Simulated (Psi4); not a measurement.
**CH4S (methanethiol) at B2PLYP/6-311+G(d,p) (Cholesky decomposition, density fitting for correlation, cholesky tolerance 1e-05, sweep point 7)**

Aim: the vertical singlet–triplet gap of CH4S (methanethiol) at B2PLYP/6-311+G** (Cholesky decomposition, density fitting for correlation, cholesky tolerance 1e-05, sweep point 7), from 2 runs. 

Program for the calculation: Psi4 1.11.

2 further runs of the same task are left out: 2 set aside as unsound or not needed.

## Step 1: The structure to begin with

CH4S has 6 atoms, charge 0, and is taken as a singlet. As SMILES, `CS`. The shape is that of a GFN2-xTB optimisation.

Bond lengths: C1–S2 1.821 Å, C1–H3 1.086 Å, C1–H4 1.085 Å, C1–H5 1.086 Å, S2–H6 1.331 Å. Angles: C1–S2–H6 96.2°, S2–C1–H3 109.7°, S2–C1–H4 106.4°, S2–C1–H5 109.7°, H3–C1–H4 110.0°, H3–C1–H5 111.0°, H4–C1–H5 110.0°.

## Step 2: The energy at B2PLYP/6-311+G(d,p) (Cholesky decomposition, density fitting for correlation, cholesky tolerance 1e-05, sweep point 7)

input.inp reads:

```
memory 1600 MB

molecule m {
  0 1
  C     -0.147600    -0.292240    -0.383640
  S      0.566370     0.045410     1.257020
  H     -1.177690     0.050770    -0.412920
  H     -0.111630    -1.368700    -0.517730
  H      0.446400     0.196670    -1.149940
  H      0.424140     1.368100     1.207200
  units angstrom
  symmetry c1
}

set basis 6-311+G**
set reference rks
set puream true
set scf_type cd
set dft_radial_points 99
set dft_spherical_points 590
set num_frozen_docc 6
set cholesky_tolerance 1e-05

e_tot = energy('b2plyp')
```

Command:

```
$ psi4 -i input.inp -o input.out -n 1
```

input.out:

```text
[...]
  Running in c1 symmetry.
[...]
  Nuclear repulsion =   56.414482453776934
[...]
  Multiplicity = 1
[...]
  Nalpha       = 13
  Nbeta        = 13
[...]
    Number of basis functions: 76
[...]
   @RKS iter   1:  -438.31243367425213   -2.93485e-01   6.94085e-03 ADIIS/DIIS
[...]
   @RKS iter   7:  -438.42948833462253   -9.90733e-08   5.94984e-07 DIIS
[...]
    Orbital Energies [Eh]
    ---------------------
    Doubly Occupied:
       1A    -90.143545     2A    -10.643936     3A     -8.354861
       4A     -6.202519     5A     -6.199922     6A     -6.195233
       7A     -0.893269     8A     -0.742369     9A     -0.521660
      10A     -0.504273    11A     -0.453943    12A     -0.387778
      13A     -0.289602
[...]
  @RKS Final Energy:  -438.42948833462253
   => Energetics <=
    Nuclear Repulsion Energy =             56.4144824537769338
    One-Electron Energy =                -715.5025276668865217
    Two-Electron Energy =                 236.2202755803949970
    DFT Exchange-Correlation Energy =     -15.5617187019079637
    Empirical Dispersion Energy =           0.0000000000000000
    VV10 Nonlocal Energy =                  0.0000000000000000
    Total Energy =                       -438.4294883346225902
[...]
 Multipole Moments:
 ------------------------------------------------------------------------------------
     Multipole            Electronic (a.u.)      Nuclear  (a.u.)        Total (a.u.)
 ------------------------------------------------------------------------------------
 L = 1.  Multiply by 2.5417464519 to convert [e a0] to [Debye]
 Dipole X            :          1.3433373           -1.6296096           -0.2862723
 Dipole Y            :         -0.1340857            0.3746955            0.2406099
 Dipole Z            :          2.9328912           -3.5157824           -0.5828911
 Magnitude           :                                                    0.6925366
[...]
```

Wall time 9 s (1 thread of Intel Xeon Platinum 8488C (Sapphire Rapids), shared host); peak memory 0.89 GiB.

## Step 3: The triplet at the same level

job.dat reads:

```
memory 1600 mb

molecule {
  0 3
  C     -0.147600    -0.292240    -0.383640
  S      0.566370     0.045410     1.257020
  H     -1.177690     0.050770    -0.412920
  H     -0.111630    -1.368700    -0.517730
  H      0.446400     0.196670    -1.149940
  H      0.424140     1.368100     1.207200
  symmetry c1
}

set basis 6-311+G**
set reference uks
set puream true
set scf_type cd
set dft_radial_points 99
set dft_spherical_points 590
set num_frozen_docc 6
set cholesky_tolerance 1e-05
set maxiter 150

energy('b2plyp')
```

Command:

```
$ psi4 -n 1 job.dat job.out
```

job.out:

```text
[...]
  Running in c1 symmetry.
[...]
  Nuclear repulsion =   56.414482453776934
[...]
  Multiplicity = 3
[...]
  Nalpha       = 14
  Nbeta        = 12
[...]
    Number of basis functions: 76
[...]
   @UKS iter   1:  -438.05010428096716   -3.11556e-02   8.24491e-03 DIIS/ADIIS
[...]
   @UKS iter  13:  -438.24354523746450   -1.01359e-07   9.02427e-07 DIIS
[...]
   @S^2 Observed:                2.007654052E+00
[...]
    Orbital Energies [Eh]
    ---------------------
    Alpha Occupied:
       1A    -90.246929     2A    -10.652896     3A     -8.452596
       4A     -6.309586     5A     -6.296955     6A     -6.292663
       7A     -0.962747     8A     -0.794195     9A     -0.563563
      10A     -0.538986    11A     -0.493404    12A     -0.451039
      13A     -0.405304    14A     -0.105717
    Alpha Virtual:
      15A      0.022907    16A      0.043500    17A      0.051415
      18A      0.054960    19A      0.086767    20A      0.093039
      21A      0.094744    22A      0.113310    23A      0.143348
      24A      0.174691    25A      0.181983    26A      0.275201
[...]
  @UKS Final Energy:  -438.24354523746450
   => Energetics <=
    Nuclear Repulsion Energy =             56.4144824537769338
    One-Electron Energy =                -713.8617479425681722
    Two-Electron Energy =                 234.7333628803187651
    DFT Exchange-Correlation Energy =     -15.5296426289920095
    Empirical Dispersion Energy =           0.0000000000000000
    VV10 Nonlocal Energy =                  0.0000000000000000
    Total Energy =                       -438.2435452374645024
[...]
 Multipole Moments:
 ------------------------------------------------------------------------------------
     Multipole            Electronic (a.u.)      Nuclear  (a.u.)        Total (a.u.)
 ------------------------------------------------------------------------------------
 L = 1.  Multiply by 2.5417464519 to convert [e a0] to [Debye]
 Dipole X            :          1.6467693           -1.6296096            0.0171596
 Dipole Y            :         -0.5426947            0.3746955           -0.1679991
 Dipole Z            :          3.5200556           -3.5157824            0.0042732
 Magnitude           :                                                    0.1689273
[...]
```

It took 17 s on 1 thread of Intel Xeon Platinum 8488C (Sapphire Rapids), shared host; peak memory 0.89 GiB.

## Step 4: Results

At B2PLYP/6-311+G** (Cholesky decomposition, density fitting for correlation, cholesky tolerance 1e-05, sweep point 7), 6 core orbitals frozen:

| quantity | value |
| --- | --- |
| singlet: total energy | -438.52725 Eh |
| singlet: HOMO energy (SCF part's orbitals) | -7.88 eV |
| singlet: LUMO energy (SCF part's orbitals) | 0.74 eV |
| singlet: HOMO–LUMO gap (SCF part's orbitals) | 8.62 eV |
| triplet: total energy | -438.33887 Eh |
| triplet: HOMO energy (SCF part's orbitals) (highest over α and β) | -2.88 eV |
| triplet: ⟨S²⟩ | 2.008 |
| vertical energy of the triplet above the singlet | 5.126 eV |

In words: At this shape the triplet lies 5.13 eV (118 kcal/mol) above the singlet.
